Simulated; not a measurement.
Species: C₂H₅N, charge 0, singlet. C2H5N (SMILES C1CN1).
B3LYP-D3(BJ)/def2-TZVP minimum from the program:
```
C
H 1 1.0830
H 1 1.0841 2 114.71
N 1 1.4686 2 114.80 3 142.73
H 4 1.0144 1 110.39 2 -146.03
C 4 1.4686 5 110.39 1 65.01
H 6 1.0830 4 114.80 5 146.03
H 6 1.0841 7 114.71 4 142.73
```

Atomisation energy term by term, kcal/mol (programs: the program). UHF or UKS for unpaired electrons; spin-orbit terms are left out. Correlated methods leave the cores frozen. Rows without X2C or -DK are non-relativistic. CBS(X,Y): correlation extrapolated as X^-3, Hartree-Fock from the larger set (Q,5: extrapolated as (X+1)exp(-9√X)). A bracket is a step between two methods taken in the basis named. 'core' is core correlation in cc-pwCVTZ, 'X2C' scalar relativity in cc-pVTZ-DK, both at CCSD(T). For partners of very few electrons the exact lower level stands in for a higher one.

```json
[
 {"term": "Hartree-Fock", "basis": "CBS(cc-pVQZ,cc-pV5Z)", "kcal/mol": "508.28"},
 {"term": "CCSD correlation", "basis": "CBS(cc-pVQZ,cc-pV5Z)", "kcal/mol": "197.34"},
 {"term": "(T)", "basis": "CBS(cc-pVQZ,cc-pV5Z)", "kcal/mol": "12.27"},
 {"term": "CCSDT(Q) - CCSD(T)", "basis": "cc-pVDZ", "kcal/mol": "0.48"},
 {"term": "core correlation", "basis": "cc-pwCVTZ", "kcal/mol": "2.85"},
 {"term": "scalar relativity", "basis": "X2C, cc-pVTZ-DK", "kcal/mol": "-0.60"},
 {"term": "minus zero-point energy", "basis": "B3LYP-D3(BJ)/def2-TZVP, harmonic", "kcal/mol": "-43.98"},
 {"term": "sum: D0", "basis": "", "kcal/mol": "676.6"}
]
```
